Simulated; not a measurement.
Results of PBE-D3(BJ) (plane waves, PAW) for Zn3P2 (P4₂/nmc, No. 137).

Run with plane-wave cutoff 520 eV, scalar-relativistic PAW data made under PBE.

Computed at the level's own relaxed cell.

Task: What does this level give for the equilibrium lattice constant a and lattice parameter c?

Result: 
equilibrium lattice constant a: 7.991 Å
lattice parameter c: 11.260 Å

Note: the relaxation could not lower the start's symmetry, so the cell can be a saddle point above a distorted one.

Cost on a shared machine: very roughly 21 core-minutes.
